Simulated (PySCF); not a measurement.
# Computed NMR parameters against published values

Cartesian coordinates in Å; atom numbers follow the order of the lines, from 1:
```xyz
15

C    -2.072    0.578    0.449
C    -0.923   -0.034   -0.344
C     0.371   -0.051    0.468
C     1.519   -0.647   -0.329
S     3.076   -0.698    0.627
H    -2.258    0.005    1.355
H    -2.982    0.588   -0.145
H    -1.836    1.601    0.733
H    -0.767    0.540   -1.260
H    -1.182   -1.056   -0.633
H     0.625    0.971    0.763
H     0.226   -0.634    1.380
H     1.707   -0.086   -1.245
H     1.318   -1.687   -0.587
H     3.175    0.618    0.803
```

PySCF 2.14.0 with density-fitted response routines calculation with geometry from GFN2-xTB and NMR shieldings at PBE0/pcSseg-1/GIAO; a single conformation, one averaged value for each set of equivalent atoms, relativity neglected, gas phase.

Reference values: measured (solution, not stated per compound (mostly CDCl3 or CCl4); Pretsch, Buehlmann, Badertscher, Structure Determination of Organic Compounds, 4th ed. (2009)).
```csv
atoms,quantity,reference,computed,"computed, scaled"
H13/H14,δ 1H,2.52,2.36,2.33
H11/H12,δ 1H,1.59,1.44,1.46
H9/H10,δ 1H,1.43,1.26,1.29
H6/H7/H8,δ 1H,0.92,1.05,1.10
```

Computed shifts are σ(ref) − σ with the named reference compound (TMS for H and C) calculated as an isolated molecule at the same level. The measured values may be among those fitted. Empirical linear scaling, fitted to shifts measured mostly in CDCl3 for H and C (δ vs TMS): 1H: δ = 30.01 − 0.943σ (rms 0.16 ppm, 131 shifts, 0.17 ppm with the 2 outliers that the fit left out). Occasional misses reach two or three times the rms, and more in compound classes unlike the fitted ones. Hydrogens on heteroatoms aren't scaled, only referred to computed TMS.

Q: How far are the unscaled 1H shifts from the references?

A: Mean signed difference -0.09 ppm, mean absolute 0.15 ppm over 4 comparisons; the largest is -0.17 ppm at H9/H10 (hydrogen on an sp3 CH2).

The PBE0/pcSseg-1 NMR shielding run behind this (15 atoms in its input) needed 14 s of wall time on one thread (processor not recorded).
